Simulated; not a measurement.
## InS (Pnnm, No. 58)

Computed with PBE-D3(BJ) (plane waves, PAW).

Numerical settings: plane-wave cutoff 500 eV, scalar-relativistic PAW data made under PBE.

Cell (relaxed at this level):

```cif
data_In4S4
_chemical_formula_sum 'In4 S4'
_space_group_name_H-M_alt 'P 1'
_space_group_IT_number 1
_cell_length_a 4.35318
_cell_length_b 10.77598
_cell_length_c 3.96997
_cell_angle_alpha 90.000
_cell_angle_beta 90.000
_cell_angle_gamma 90.000
loop_
_space_group_symop_operation_xyz
  'x, y, z'
loop_
_atom_site_label
_atom_site_type_symbol
_atom_site_fract_x
_atom_site_fract_y
_atom_site_fract_z
_atom_site_occupancy
In1 In 0.38160 0.62010 0.50000 1
In2 In 0.61840 0.37990 0.50000 1
In3 In 0.88160 0.87990 0.00000 1
In4 In 0.11840 0.12010 0.00000 1
S1 S 0.50612 0.84959 0.50000 1
S2 S 0.49388 0.15041 0.50000 1
S3 S 0.00612 0.65041 0.00000 1
S4 S 0.99388 0.34959 0.00000 1
```

For InS (Pnnm, No. 58), the equilibrium volume per atom is 23.28 Å³/atom.

Spin–orbit coupling is not included.

Static lattice: no zero-point or thermal effects.

It cost about 11 core-minutes (a rough figure) of CPU time.
